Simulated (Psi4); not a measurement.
# MgCl (SMILES [Mg][Cl]) at UHF/aug-cc-pVTZ (sweep point 2)

Aim: the vertical doublet–quartet gap of MgCl at UHF/aug-cc-pVTZ (sweep point 2), from 2 runs. 

Program for the calculation: Psi4 1.11.

2 further runs of the same task are left out: 2 that didn't finish.

**1. Starting point**

MgCl has 2 atoms, charge 0, and is taken as a doublet. As SMILES, `[Mg][Cl]`. Geometry: relaxed at PBE0-D4/def2-TZVP.

Bond lengths: Mg1–Cl2 2.210 Å.

**2. A single-point energy at UHF/aug-cc-pVTZ (sweep point 2)**

Input file input.inp:

```
memory 1.6 GB

molecule molecule1 {
  0 2
  Mg     1.80525537    -0.69031695     0.89818683
  Cl    -1.74969742     0.57674441    -0.89043895
  units bohr
  symmetry c1
}

set {
  basis     aug-cc-pVTZ
  reference uhf
  puream    true
  scf_type  pk
  maxiter   150
}

energy("scf")
```

The run is started by

```sh
$ psi4 -n 1 input.inp input.out
```

input.out:

```text
[...]
  Running in c1 symmetry.
[...]
  Nuclear repulsion =   48.845897317156016
[...]
  Multiplicity = 2
[...]
  Nalpha       = 15
  Nbeta        = 14
[...]
    Number of basis functions: 100
[...]
   @UHF iter   1:  -659.16494168389681   -5.29256e-01   2.45298e-03 ADIIS/DIIS
[...]
   @UHF iter   8:  -659.20566685788037   -9.21912e-08   4.57090e-07 DIIS
[...]
   @S^2 Observed:                7.509201254E-01
[...]
    Orbital Energies [Eh]
    ---------------------
    Alpha Occupied:
       1A   -104.776468     2A    -49.079527     3A    -10.502468
       4A     -7.969683     5A     -7.967883     6A     -7.967883
       7A     -3.819210     8A     -2.336093     9A     -2.334802
      10A     -2.334802    11A     -1.025477    12A     -0.475973
      13A     -0.425453    14A     -0.425453    15A     -0.289966
    Alpha Virtual:
      16A      0.010701    17A      0.010701    18A      0.019051
      19A      0.025526    20A      0.040788    21A      0.040788
      22A      0.076451    23A      0.115414    24A      0.115414
      25A      0.123162    26A      0.144286    27A      0.144286
[...]
  @UHF Final Energy:  -659.20566685788037
   => Energetics <=
    Nuclear Repulsion Energy =             48.8458973171560160
    One-Electron Energy =               -1012.9877522170752400
    Two-Electron Energy =                 304.9361880420389070
    Total Energy =                       -659.2056668578803738
  UHF NO Occupations:
  HONO-2 :   13  A 1.9999258
  HONO-1 :   14  A 1.9997084
[...]
 Multipole Moments:
 ------------------------------------------------------------------------------------
     Multipole            Electronic (a.u.)      Nuclear  (a.u.)        Total (a.u.)
 ------------------------------------------------------------------------------------
 L = 1.  Multiply by 2.5417464519 to convert [e a0] to [Debye]
 Dipole X            :          0.0000000            0.0000000            0.0000000
 Dipole Y            :          0.0000000           -0.0000000            0.0000000
 Dipole Z            :          0.5295776            0.8416376            1.3712153
 Magnitude           :                                                    1.3712153
[...]
```

Wall time 8.4 s (1 thread of Intel Xeon 6975P-C (Granite Rapids), shared host); peak memory 0.74 GiB.

**3. The quartet, same level**

Input file clmg.dat:

```
memory 1.6 GB

molecule {
  0 4
  Mg     1.80525537    -0.69031695     0.89818683
  Cl    -1.74969742     0.57674441    -0.89043895
  units bohr
  symmetry c1
}

set globals {
  basis     aug-cc-pVTZ
  reference uhf
  puream    true
  scf_type  pk
  maxiter   150
}

e_tot, wfn = energy('scf', return_wfn=True)
print_variables()
```

The run is started by

```sh
$ psi4 -i clmg.dat -o clmg.out -n 1
```

clmg.out:

```text
[...]
  Running in c1 symmetry.
[...]
  Nuclear repulsion =   48.845897317156016
[...]
  Multiplicity = 4
[...]
  Nalpha       = 16
  Nbeta        = 13
[...]
    Number of basis functions: 100
[...]
   @UHF iter   1:  -658.97674838037619   -3.41063e-01   1.48934e-03 ADIIS/DIIS
[...]
   @UHF iter  16:  -659.00594772003433   -3.36909e-08   7.84251e-07 DIIS
[...]
   @S^2 Observed:                3.760588689E+00
[...]
    Orbital Energies [Eh]
    ---------------------
    Alpha Occupied:
       1A   -104.977092     2A    -49.057293     3A    -10.701510
       4A     -8.186926     5A     -8.162777     6A     -8.161598
       7A     -3.800317     8A     -2.318632     9A     -2.318044
      10A     -2.314768    11A     -1.238435    12A     -0.672637
      13A     -0.632323    14A     -0.592214    15A     -0.291977
      16A     -0.170447
    Alpha Virtual:
      17A      0.012353    18A      0.012774    19A      0.027381
      20A      0.029723    21A      0.043723    22A      0.062834
      23A      0.093327    24A      0.104832    25A      0.108866
[...]
  @UHF Final Energy:  -659.00594772003433
   => Energetics <=
    Nuclear Repulsion Energy =             48.8458973171560160
    One-Electron Energy =               -1009.9675577809299512
    Two-Electron Energy =                 302.1157127437395502
    Total Energy =                       -659.0059477200343281
  UHF NO Occupations:
  HONO-2 :   14  A 1.0000000
  HONO-1 :   15  A 1.0000000
[...]
 Multipole Moments:
 ------------------------------------------------------------------------------------
     Multipole            Electronic (a.u.)      Nuclear  (a.u.)        Total (a.u.)
 ------------------------------------------------------------------------------------
 L = 1.  Multiply by 2.5417464519 to convert [e a0] to [Debye]
 Dipole X            :         -0.0000000            0.0000000           -0.0000000
 Dipole Y            :          0.0000000           -0.0000000            0.0000000
 Dipole Z            :         -2.2616684            0.8416376           -1.4200308
 Magnitude           :                                                    1.4200308
[...]
```

Wall time 9 s (1 thread of Intel Xeon 6975P-C (Granite Rapids), shared host); peak memory 0.74 GiB.

**4. What came out**

Level: UHF/aug-cc-pVTZ (sweep point 2).

| quantity | value |
| --- | --- |
| doublet: total energy | -659.20567 Eh |
| doublet: dipole moment | 3.49 D |
| doublet: HOMO energy (highest over α and β) | -7.89 eV |
| doublet: LUMO energy (lowest over α and β) | -0.26 eV |
| doublet: ⟨S²⟩ | 0.751 |
| quartet: total energy | -659.00595 Eh |
| quartet: dipole moment | 3.61 D |
| quartet: HOMO energy (highest over α and β) | -4.64 eV |
| quartet: LUMO energy (lowest over α and β) | -3.12 eV |
| quartet: ⟨S²⟩ | 3.761 |
| vertical energy of the quartet above the doublet | 5.435 eV |

**Reading.** At this shape the quartet lies 5.43 eV (125 kcal/mol) above the doublet.
